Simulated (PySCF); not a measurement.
Job for PySCF: U-HF/6-31G* on BF3 (SMILES FB(F)F), a point of a bond scan (R = 4.210 Å).

```python
from pyscf import gto, scf, dft, mp
from pyscf.data.elements import chemcore

mol = gto.M(
    atom='''
    F     3.77981898   -1.84551235    0.17758570
    B     0.00000000    0.00000000   -0.00000000
    F    -1.08952367   -0.73571051   -0.05074311
    F    -0.09166976    1.31243313   -0.00475242
    ''',
    basis='6-31g*',
    cart=True,
    charge=0, spin=0, verbose=3, max_memory=1800)
mf = scf.UHF(mol)
mf.conv_tol = 1e-8
mf.max_cycle = 100
mf.init_guess_breaksym = True
mf.kernel()
if not mf.converged:
    mf = mf.newton().run(mf.mo_coeff, mf.mo_occ)
for _ in range(4):
    mo, _, stable, _ = mf.stability(return_status=True)
    if stable:
        break
    mf.kernel(mf.make_rdm1(mo, mf.mo_occ))
```

Program output:

```
converged SCF energy = -322.758560543095  <S^2> = 1.956586e-10  2S+1 = 1
<class 'pyscf.scf.uhf.UHF'> wavefunction has an internal instability
converged SCF energy = -322.979098431708  <S^2> = 1.0045053  2S+1 = 2.240094
<class 'pyscf.scf.uhf.UHF'> wavefunction has an internal instability
converged SCF energy = -322.979177176114  <S^2> = 1.0046674  2S+1 = 2.2402387
<class 'pyscf.scf.uhf.UHF'> wavefunction is stable in the internal stability analysis
```

The run converged. Its determinant has ⟨S²⟩ = 1.00, a mixture of spin states.

Cost: about 4 core-seconds (a rough figure).
